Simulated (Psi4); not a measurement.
# C3H8O2 (SMILES OCCCO): OMP2/def2-SVP (density fitting for correlation), part 2 of 2

Psi4 1.11. Earlier steps stand in the parts before.

### 3 The distorted shape, same level

File c3h8o2.xyz:

```xyz
13
C3H8O2
O     -2.715568    -0.620958     2.554557
C     -1.334568    -0.878998     2.717417
C      0.526130     0.253050     0.188020
C      0.198030    -0.412790    -1.135130
O      1.011020     0.045840    -2.196220
H     -2.848748     0.329992     2.579717
H     -0.968258    -0.464808     3.665927
H     -1.246888    -1.966988     2.787877
H      1.584880     0.091560     0.416950
H      0.389740     1.340160     0.097900
H     -0.866850    -0.287680    -1.364810
H      0.386640    -1.487450    -1.061070
H      0.809710     0.971640    -2.352680
```

File c3h8o2.py:

```python
import psi4

psi4.set_memory('1600 MB')
psi4.set_num_threads(1)
psi4.core.set_output_file('run.log', False)

with open('c3h8o2.xyz') as f:
    atoms = ''.join(f.readlines()[2:])
molecule = psi4.geometry('0 1\n' + atoms + 'symmetry c1')

options = {'basis': 'def2-SVP', 'puream': True, 'e_convergence': 1e-09, 'd_convergence': 1e-08, 'scf_type': 'pk', 'num_frozen_docc': 5}
psi4.set_options(options)

energy_value, wavefunction = psi4.energy("omp2", molecule=molecule, return_wfn=True)
print('E =', round(energy_value, 9))
```

Run with:

```sh
$ python c3h8o2.py
```

run.log:

```text
=> Loading Basis Set <=

    Name: DEF2-SVP
    Role: ORBITAL
    Keyword: BASIS

         ---------------------------------------------------------
                                   SCF
                              RHF Reference
                        1 Threads,   1525 MiB Core
         ---------------------------------------------------------

  ==> Geometry <==

    Molecular point group: c1
    Full point group: C1

    Geometry (in Angstrom), charge = 0, multiplicity = 1:

       Center              X                  Y                   Z               Mass
    ------------   -----------------  -----------------  -----------------  -----------------
         O           -2.224191652227    -0.316576874725     2.136655969684    15.994914619570
         C           -0.843191652227    -0.574616874725     2.299515969684    12.000000000000
         C            1.017506347773     0.557431125275    -0.229881030316    12.000000000000
         C            0.689406347773    -0.108408874725    -1.553031030316    12.000000000000
         O            1.502396347773     0.350221125275    -2.614121030316    15.994914619570
         H           -2.357371652227     0.634373125275     2.161815969684     1.007825032230
         H           -0.476881652227    -0.160426874725     3.248025969684     1.007825032230
         H           -0.755511652227    -1.662606874725     2.369975969684     1.007825032230
         H            2.076256347773     0.395941125275    -0.000951030316     1.007825032230
         H            0.881116347773     1.644541125275    -0.320001030316     1.007825032230
         H           -0.375473652227     0.016701125275    -1.782711030316     1.007825032230
         H            0.878016347773    -1.183068874725    -1.478971030316     1.007825032230
         H            1.301086347773     1.276021125275    -2.770581030316     1.007825032230

  Running in c1 symmetry.

  Rotational constants: A =      0.42213  B =      0.03675  C =      0.03558 [cm^-1]
  Rotational constants: A =  12655.17069  B =   1101.81508  C =   1066.67205 [MHz]
  Nuclear repulsion =  158.074270255764276

  Charge       = 0
  Multiplicity = 1
  Electrons    = 42
  Nalpha       = 21
  Nbeta        = 21

  ==> Algorithm <==

  SCF Algorithm Type is PK.
  DIIS enabled.
  MOM disabled.
  Fractional occupation disabled.
  Guess Type is SAD.
  Energy threshold   = 1.00e-09
  Density threshold  = 1.00e-08
  Integral threshold = 1.00e-12

  ==> Primary Basis <==

  Basis Set: DEF2-SVP
    Blend: DEF2-SVP
    Number of shells: 54
    Number of basis functions: 110
    Number of Cartesian functions: 115
    Spherical Harmonics?: true
    Max angular momentum: 2

  ==> Integral Setup <==

  Using in-core PK algorithm.
   Calculation information:
      Number of atoms:                  13
      Number of AO shells:              54
      Number of primitives:            100
      Number of atomic orbitals:       115
      Number of basis functions:       110

      Integral cutoff                 1.00e-12
      Number of threads:                 1

  Performing in-core PK
  Using 37277130 doubles for integral storage.
  We computed 793128 shell quartets total.
  Whereas there are 1103355 unique shell quartets.

  ==> DiskJK: Disk-Based J/K Matrices <==

    J tasked:                  Yes
    K tasked:                  Yes
    wK tasked:                  No
    Memory [MiB]:             1144
    Schwarz Cutoff:          1E-12

  Minimum eigenvalue in the overlap matrix is 4.1281024317E-03.
  Reciprocal condition number of the overlap matrix is 7.4871958710E-04.
    Using symmetric orthogonalization.

  ==> Pre-Iterations <==

  SCF Guess: Superposition of Atomic Densities via on-the-fly atomic UHF (no occupation information).

   -------------------------
    Irrep   Nso     Nmo
   -------------------------
     A        110     110
   -------------------------
    Total     110     110
   -------------------------

  ==> Iterations <==

                        Total Energy        Delta E     RMS |[F,P]|

   @RHF iter SAD:  -266.10550481675813   -2.66106e+02   0.00000e+00
   @RHF iter   1:  -267.27772758122194   -1.17222e+00   5.45164e-03 DIIS/ADIIS
   @RHF iter   2:  -267.30188417250582   -2.41566e-02   5.53562e-03 DIIS/ADIIS
   @RHF iter   3:  -267.50987466245141   -2.07990e-01   1.06927e-03 DIIS/ADIIS
   @RHF iter   4:  -267.51981475675132   -9.94009e-03   5.57084e-04 DIIS/ADIIS
   @RHF iter   5:  -267.52204761250960   -2.23286e-03   1.37361e-04 DIIS/ADIIS
   @RHF iter   6:  -267.52226535799156   -2.17745e-04   7.31098e-05 DIIS
   @RHF iter   7:  -267.52232484961451   -5.94916e-05   2.43741e-05 DIIS
   @RHF iter   8:  -267.52233290138508   -8.05177e-06   6.60295e-06 DIIS
   @RHF iter   9:  -267.52233343545254   -5.34067e-07   2.36828e-06 DIIS
   @RHF iter  10:  -267.52233349682695   -6.13744e-08   6.45616e-07 DIIS
   @RHF iter  11:  -267.52233350377111   -6.94416e-09   2.04408e-07 DIIS
   @RHF iter  12:  -267.52233350447534   -7.04233e-10   7.10014e-08 DIIS
   @RHF iter  13:  -267.52233350455191   -7.65681e-11   1.81580e-08 DIIS
   @RHF iter  14:  -267.52233350455680   -4.88853e-12   3.81660e-09 DIIS
  Energy and wave function converged.

  ==> Post-Iterations <==

    Orbital Energies [Eh]
    ---------------------

    Doubly Occupied:

       1A    -20.597686     2A    -20.545363     3A    -11.356415
       4A    -11.272854     5A    -11.264546     6A     -1.374918
       7A     -1.338526     8A     -0.978237     9A     -0.910774
      10A     -0.816188    11A     -0.713182    12A     -0.685059
      13A     -0.627510    14A     -0.611480    15A     -0.583316
      16A     -0.579126    17A     -0.541287    18A     -0.516747
      19A     -0.476628    20A     -0.443507    21A     -0.258696

    Virtual:

      22A     -0.001508    23A      0.168576    24A      0.189145
      25A      0.211973    26A      0.233829    27A      0.238212
      28A      0.253571    29A      0.264666    30A      0.296238
      31A      0.355540    32A      0.404056    33A      0.430438
      34A      0.607350    35A      0.609765    36A      0.624418
      37A      0.659804    38A      0.696362    39A      0.735372
      40A      0.755141    41A      0.783608    42A      0.812660
      43A      0.822007    44A      0.859465    45A      0.864262
      46A      0.872664    47A      0.895387    48A      0.910028
      49A      0.921353    50A      0.931491    51A      0.949417
[... 16 lines of this table left out ...]
     100A      3.255943   101A      3.309008   102A      3.347417
     103A      3.359103   104A      3.443643   105A      3.467975
     106A      3.538987   107A      3.669114   108A      3.744752
     109A      4.127751   110A      4.181237

    Final Occupation by Irrep:
              A
    DOCC [    21 ]
    NA   [    21 ]
    NB   [    21 ]

  @RHF Final Energy:  -267.52233350455680

   => Energetics <=

    Nuclear Repulsion Energy =            158.0742702557642758
    One-Electron Energy =                -678.2091160038701219
    Two-Electron Energy =                 252.6125122435490198
    Total Energy =                       -267.5223335045567978

Computation Completed

Properties will be evaluated at   0.000000,   0.000000,   0.000000 [a0]

Properties computed using the SCF density matrix

 Multipole Moments:

 ------------------------------------------------------------------------------------
     Multipole            Electronic (a.u.)      Nuclear  (a.u.)        Total (a.u.)
 ------------------------------------------------------------------------------------

 L = 1.  Multiply by 2.5417464519 to convert [e a0] to [Debye]
 Dipole X            :         -1.4884635            1.0945305           -0.3939329
 Dipole Y            :         -0.1449319            0.9015151            0.7565832
 Dipole Z            :         -0.4632074            1.3351023            0.8718949
 Magnitude           :                                                    1.2197549

 ------------------------------------------------------------------------------------

	total time  =          3 seconds =       0.05 minutes
  Constructing Basis Sets for DFOCC...

   => Loading Basis Set <=

    Name: (DEF2-SVP AUX)
    Role: JKFIT
    Keyword: DF_BASIS_SCF

   => Loading Basis Set <=

    Name: (DEF2-SVP AUX)
    Role: RIFIT
    Keyword: DF_BASIS_CC

  Module DFOCC Options:
  ----------------------------------------------------------------------------
  ACTIVE                        => (empty)
  BASIS_RELATIVISTIC            => (empty)
  BENCH                         => (empty)
  CC_DIIS_MAX_VECS              => (empty)
  CC_DIIS_MIN_VECS              => (empty)
  CC_LAMBDA                     => (empty)
  CC_MAXITER                    => (empty)
  CC_TYPE                       => (empty)
  CHOLESKY                      => FALSE           !
  CHOLESKY_TOLERANCE            => (empty)
  CI_TYPE                       => (empty)
  COMPUT_S2                     => (empty)
  CUBEPROP_BASIS_FUNCTIONS      => (empty)
  CUBEPROP_FILEPATH             => (empty)
  CUBEPROP_ISOCONTOUR_THRESHOLD => (empty)
  CUBEPROP_ORBITALS             => (empty)
  CUBEPROP_TASKS                => (empty)
  CUBIC_BASIS_TOLERANCE         => (empty)
  CUBIC_BLOCK_MAX_POINTS        => (empty)
  CUBIC_GRID_OVERAGE            => (empty)
  CUBIC_GRID_SPACING            => (empty)
  CUTOFF                        => (empty)
  DDX                           => (empty)
  DEBUG                         => (empty)
  DERTYPE                       => (empty)
  DF_BASIS_CC                   => (empty)
  DIE_IF_NOT_CONVERGED          => (empty)
  DKH_ORDER                     => (empty)
  DOCC                          => (empty)
  DO_DIIS                       => (empty)
  DO_LEVEL_SHIFT                => (empty)
  DO_SCS                        => FALSE           !
  DO_SOS                        => FALSE           !
  E3_SCALE                      => (empty)
  EKT_IP                        => (empty)
  EXTERNAL_POTENTIAL_SYMMETRY   => (empty)
  E_CONVERGENCE                 => 1e-09           !
  FREEZE_CORE                   => (empty)
  FREEZE_CORE_POLICY            => (empty)
  FROZEN_DOCC                   => (empty)
  FROZEN_UOCC                   => (empty)
  HESS_TYPE                     => (empty)
  INTEGRAL_CUTOFF               => (empty)
  INTEGRAL_PACKAGE              => (empty)
  LEVEL_SHIFT                   => (empty)
  LINEQ_SOLVER                  => (empty)
  LITERAL_CFOUR                 => (empty)
  LS_THC_BASIS_TOLERANCE        => (empty)
  LS_THC_DF                     => (empty)
  LS_THC_PRUNING_SCHEME         => (empty)
  LS_THC_RADIAL_POINTS          => (empty)
  LS_THC_SPHERICAL_POINTS       => (empty)
  LS_THC_S_EPSILON              => (empty)
  LS_THC_WEIGHTS_TOLERANCE      => (empty)
  MAT_NUM_COLUMN_PRINT          => (empty)
  MAX_MOGRAD_CONVERGENCE        => (empty)
  MAX_RADIAL_MOMENT             => (empty)
  MBIS_D_CONVERGENCE            => (empty)
  MBIS_MAXITER                  => (empty)
  MBIS_PRUNING_SCHEME           => (empty)
  MBIS_RADIAL_POINTS            => (empty)
  MBIS_SPHERICAL_POINTS         => (empty)
  MOLDEN_WITH_VIRTUAL           => (empty)
  MOLDEN_WRITE                  => (empty)
  MO_DIIS_NUM_VECS              => (empty)
  MO_MAXITER                    => (empty)
  MO_STEP_MAX                   => (empty)
  MP2_AMP_TYPE                  => (empty)
  MP2_OS_SCALE                  => (empty)
  MP2_SOS_SCALE                 => (empty)
  MP2_SOS_SCALE2                => (empty)
  MP2_SS_SCALE                  => (empty)
  MP2_TYPE                      => (empty)
  MP_TYPE                       => (empty)
  NAT_ORBS                      => FALSE           !
  NUM_FROZEN_DOCC               => 5               !
  NUM_FROZEN_UOCC               => (empty)
  NUM_GPUS                      => (empty)
  OCC_ORBS_PRINT                => (empty)
  OEPROP                        => (empty)
  OO_SCALE                      => (empty)
  OPT_METHOD                    => (empty)
  ORBITAL_OPTIMIZER_PACKAGE     => (empty)
  ORB_OPT                       => TRUE            !
  ORB_RESP_SOLVER               => (empty)
  ORTH_TYPE                     => (empty)
  PARENT_SYMMETRY               => (empty)
  PCG_BETA_TYPE                 => (empty)
  PCG_CONVERGENCE               => (empty)
  PCG_MAXITER                   => (empty)
  PCM                           => (empty)
  PE                            => (empty)
  PPL_TYPE                      => (empty)
  PRINT                         => (empty)
  PRINT_NOONS                   => (empty)
  PROPERTIES                    => (empty)
  PROPERTIES_ORIGIN             => (empty)
  PUREAM                        => TRUE            !
  QCHF                          => (empty)
  QC_MODULE                     => (empty)
  RAS1                          => (empty)
  RAS2                          => (empty)
  RAS3                          => (empty)
  RAS4                          => (empty)
  READ_SCF_3INDEX               => (empty)
  REGULARIZATION                => (empty)
  REG_PARAM                     => (empty)
  RELATIVISTIC                  => (empty)
  REMP_A                        => (empty)
  RESTRICTED_DOCC               => (empty)
  RESTRICTED_UOCC               => (empty)
  RMS_MOGRAD_CONVERGENCE        => (empty)
  R_CONVERGENCE                 => (empty)
  SCF_TYPE                      => PK              !
  SCREENING                     => (empty)
  SCS_TYPE                      => (empty)
  SOCC                          => (empty)
  SOS_TYPE                      => (empty)
  TRIPLES_IABC_TYPE             => (empty)
  WFN                           => (empty)
  WFN_TYPE                      => DF-OMP2         !
  WRITER_FILE_LABEL             => (empty)
  ZORA_BASIS_TOLERANCE          => (empty)
  ZORA_NR_DEBUG                 => (empty)
  ZORA_PRUNING_SCHEME           => (empty)
  ZORA_RADIAL_POINTS            => (empty)
  ZORA_SPHERICAL_POINTS         => (empty)

	Warning: cc_lambda option is changed to TRUE
	For this residual convergence, default PCG convergence is:     1.00e-07
	For this energy convergence, default RMS orbital gradient is:     3.16e-07
	For this energy convergence, default MAX orbital gradient is:     2.00e-06

 ==============================================================================
 ==============================================================================
 ==============================================================================

                      DF-OMP2 (DF-OO-MP2)

 ==============================================================================
 ==============================================================================
 ==============================================================================

	MO Hessian type is changed to 'HF'
	MO spaces...

	 FC   OCC   VIR   FV
	----------------------
	  5   16    89    0
	Number of basis functions in the DF-HF basis: 523
	Number of basis functions in the DF-CC basis: 352

	Minimum required memory for amplitudes:     46.41 MB

	Computing DF-MP2 energy using SCF MOs (Canonical DF-MP2)...
	=======================================================================
	Nuclear Repulsion Energy (a.u.)    :   158.07427025576428
	DF-HF Energy (a.u.)                :  -267.52233350455680
	REF Energy (a.u.)                  :  -267.52233350455680
	DF-MP2 Correlation Energy (a.u.)   :    -0.85279867524269
	DF-MP2 Total Energy (a.u.)         :  -268.37513217979949
	=======================================================================

	Number of independent-pairs: 1949

 ==============================================================================
 ================ Performing DF-OMP2 iterations... ============================
 ==============================================================================
	            Minimizing DF-MP2-L Functional
	            ------------------------------
 Iter       E_total           DE           RMS MO Grad      MAX MO Grad      RMS T2
 ----    ---------------    ----------     -----------      -----------     ----------
	successfully fired up coupled DIIS...
   1     -268.3960357647     -2.09e-02       6.76e-04         1.07e-02        4.05e-05
   2     -268.3967978315     -7.62e-04       2.14e-04         2.83e-03        9.06e-06
   3     -268.3968795997     -8.18e-05       1.26e-04         3.30e-03        2.43e-06
   4     -268.3969073631     -2.78e-05       6.92e-05         1.11e-03        9.68e-07
   5     -268.3969192644     -1.19e-05       4.07e-05         7.00e-04        1.41e-07
   6     -268.3969251215     -5.86e-06       2.54e-05         4.93e-04        1.01e-07
   7     -268.3969285424     -3.42e-06       1.14e-05         2.22e-04        9.96e-08
   8     -268.3969289555     -4.13e-07       8.56e-06         1.88e-04        3.19e-08
   9     -268.3969291910     -2.35e-07       6.50e-06         1.63e-04        2.13e-08
  10     -268.3969293926     -2.02e-07       4.48e-06         1.25e-04        1.76e-08
[... 12 lines of this table left out ...]
  23     -268.3969295836     -1.53e-11       4.44e-08         9.95e-07        9.03e-11
  24     -268.3969295836     -7.33e-12       2.97e-08         8.61e-07        5.06e-11
  25     -268.3969295836     -4.43e-12       1.87e-08         6.10e-07        4.71e-11
  26     -268.3969295836     -1.19e-12       1.48e-08         4.67e-07        3.96e-11

 ==============================================================================
 ======================== DF-OMP2 ITERATIONS ARE CONVERGED ====================
 ==============================================================================

	Computing MP2 energy using optimized MOs...
	=======================================================================
	Nuclear Repulsion Energy (a.u.)    :   158.07427025576428
	DF-HF Energy (a.u.)                :  -267.52233350455680
	REF Energy (a.u.)                  :  -267.49602627281388
	DF-MP2 Correlation Energy (a.u.)   :    -0.87459607912939
	DF-MP2 Total Energy (a.u.)         :  -268.39692958368619
	=======================================================================

	=======================================================================
	================ DF-OMP2 FINAL RESULTS ================================
	=======================================================================
	Nuclear Repulsion Energy (a.u.)    :   158.07427025576428
	DF-HF Energy (a.u.)                :  -267.52233350455680
	REF Energy (a.u.)                  :  -267.49602627281388
	DF-OMP2 Correlation Energy (a.u.)  :    -0.87459607903719
	Edfomp2 - Eref (a.u.)              :    -0.90090331078011
	DF-OMP2 Total Energy (a.u.)        :  -268.39692958359399
	=======================================================================

	total time  =         41 seconds =       0.68 minutes
```

Standard output:

```text
E = -268.396929584
```

Run time: 45 s. Hardware: 1 thread of AMD EPYC 7R43 (Zen 3), shared host; peak memory 0.46 GiB.

### 4 Summary of results

This closing draws on all 2 parts.

At OMP2/def2-SVP (density fitting for correlation), 5 core orbitals frozen:

```
                                                         quantity          value
                                        first shape: total energy  -268.57205 Eh
                 first shape: HOMO energy (Hartree–Fock orbitals)      -11.61 eV
                 first shape: LUMO energy (Hartree–Fock orbitals)        4.50 eV
               first shape: HOMO–LUMO gap (Hartree–Fock orbitals)       16.11 eV
         first shape: correlation energy (5 core orbitals frozen)     -806.7 mEh
                                    distorted shape: total energy  -268.39693 Eh
             distorted shape: HOMO energy (Hartree–Fock orbitals)       -7.04 eV
             distorted shape: LUMO energy (Hartree–Fock orbitals)       -0.04 eV
           distorted shape: HOMO–LUMO gap (Hartree–Fock orbitals)        7.00 eV
     distorted shape: correlation energy (5 core orbitals frozen)     -874.6 mEh
energy change with the C2–C3 bond stretched from 1.517 to 3.338 Å       4.765 eV
```

One bond (distorted shape) is far stretched, which a spin-restricted single reference describes badly; perturbation theory on it can break down and give far too much correlation. With the C2–C3 bond stretched from 1.517 to 3.338 Å the energy rises by 4.77 eV (110 kcal/mol). The first shape isn't relaxed at this level, so the change isn't measured from a minimum. A restricted reference can't describe the breaking bond well at this length.
